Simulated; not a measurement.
**Cost against result**

The pair of HF (SMILES F, atoms 1–2) and CH3NO (SMILES NC=O, atoms 3–8), both closed shells, in one local arrangement (a lower one may exist), relaxed at PBE0-D4/def2-TZVP:

```xyz
8
angstrom
F -0.1072 0.3258 -2.8829
H 0.3513 0.0858 -2.0845
N -0.0045 -0.1495 1.5099
C -0.0816 0.0101 0.1848
O 0.8317 -0.2326 -0.5845
H 0.8500 -0.4896 1.9197
H -0.7847 0.0640 2.1040
H -1.0552 0.3860 -0.1667
```

Interaction energies are counterpoise-corrected; the time is that of the whole pair.

Program: an electronic-structure code. Basis: as named in each row. Cores are frozen in the correlated methods. B3LYP uses VWN-RPA correlation. Extrapolation: Hartree–Fock as exp(−7.88 √X), correlation as X^−2.97.

Times are rough, for one single point on 4 threads of a shared host (Arm Neoverse V1).

The estimate by CCSD(T) at an estimated basis limit (MP2 extrapolated from triple and quadruple zeta, plus CCSD(T) − MP2 in triple zeta) is -11.90 kcal/mol.

```tsv
method	basis	time (s)	interaction energy (kcal/mol)	method less estimate
HF	STO-3G	under 1	1.59	13.48
PBE-D4	STO-3G	under 1	-3.80	8.09
SPW92	def2-SVP	under 1	-15.72	-3.82
B3LYP-D4	6-31G	under 1	-12.20	-0.30
PBE-D4	def2-SVP	under 1	-11.29	0.61
PBE0-D4	def2-SVP	under 1	-11.99	-0.09
PBE-D4	def2-TZVPPD	1	-12.51	-0.61
revPBE-D4	def2-TZVPPD	2	-11.12	0.78
CCSD(T)	def2-SVP	2	-8.84	3.06
BLYP-D4	def2-TZVPPD	2	-11.69	0.21
wB97M-V	def2-SVP	2	-11.19	0.71
PBE0-D4	def2-TZVPPD	2	-12.93	-1.04
HSE06-D4	def2-TZVPPD	2	-12.89	-0.99
B3LYP-D4	def2-TZVPPD	2	-12.52	-0.62
r2SCAN-D4	def2-TZVPPD	3	-13.05	-1.15
B2PLYP	def2-TZVPPD	4	-11.66	0.24
wB97X-V	def2-TZVPPD	5	-12.48	-0.59
B97M-V	def2-TZVPPD	6	-11.94	-0.04
wB97M-V	def2-TZVPPD	6	-12.28	-0.38
MP2	def2-QZVPPD	13	-11.46	0.44
CCSD(T)	def2-TZVPPD	88	-11.18	0.72
```

T1 diagnostic: at most 0.017.
